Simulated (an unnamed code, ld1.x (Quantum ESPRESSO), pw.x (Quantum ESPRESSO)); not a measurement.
## radium (Ra) (fcc): variants of one ultrasoft potential in the solid

* Element: radium
* Generator: ld1.x (Quantum ESPRESSO) 7.5
* Type: ultrasoft
* Functional: PBE
* Relativity: scalar-relativistic
* Frozen core: [Xe] 4f14 5d10
* Valence charge: 10
* Reference configuration: 6s2 6p6 6d0 7s2 7p0
* Partial waves: 6s (bound): rcut 2.75, rcutus 3.10 bohr; 7s (bound): rcut 2.75, rcutus 3.10 bohr; 6p (bound): rcut 2.70, rcutus 3.10 bohr; 7p (bound, empty): rcut 2.70, rcutus 3.10 bohr; 6d (bound, empty): rcut 4.05, rcutus 4.30 bohr; 6d channel at 0.65 Ry: rcut 4.05, rcutus 4.30 bohr
* Local potential: all-electron potential smoothed inside 4.05 bohr (lloc = -1)
* Core correction: none
* Augmentation charge: PSQ, inside the norm-conserving radii

Crystal test: fcc Ra in pw.x 7.5, no spin, 9³ k-points, Fermi–Dirac smearing 0.01 Ry, cutoffs set for each file from its atomic test. The reference is all-electron LAPW (unnamed code) with the same functional, mesh and smearing; V0 and B0 come from Birch–Murnaghan fits to the pressures at five volumes. Errors are pseudo minus all-electron; Δ is the rms difference of the E(V) curves that follow from these fits, minima aligned, over ±6 % about the mean V0. Mesh and smearing are coarse, so the numbers serve the comparison and aren't converged zero-temperature values; the lattice is a test structure that the element need not adopt.

The all-electron pressure does not pass through zero within these volumes, so pressures are compared.

Base: This is a poor potential for the solid. Atomic configuration tests: test run stopped at test 1 of 7 (negative rho).

1 further variants are left out: they gave no file fit for a test, a broken result, the same result as the base, or pressures whose basis-set error rivals the error shown.

| change | cutoffs (Ry) | pw.x | mean pressure error (GPa) |
| --- | --- | --- | --- |
| base | 40/320 | converged | +0.38 |
| waves 6p (bound): rcut 2.70, rcutus 2.98 bohr; 7p (bound): rcut 2.70, rcutus 2.98 bohr | 40/320 | converged | +0.39 |
| waves 6s (bound): rcut 2.75, rcutus 3.74 bohr; 7s (bound): rcut 2.75, rcutus 3.74 bohr | 40/320 | converged | +0.48 |
| local potential all-electron potential smoothed inside 3.25 bohr (lloc = -2) | 40/320 | converged | +0.13 |

Question: Give the row for: local potential all-electron potential smoothed inside 4.32 bohr (lloc = -1).

Answer: pw.x: converged; mean pressure error (GPa): +0.46.

Time and hardware: 5 of the runs behind this took 1.3 to 1.5 s of wall time each (median 1.3 s), on one thread of Arm Neoverse V1. The hosts were shared, so the times are rough.
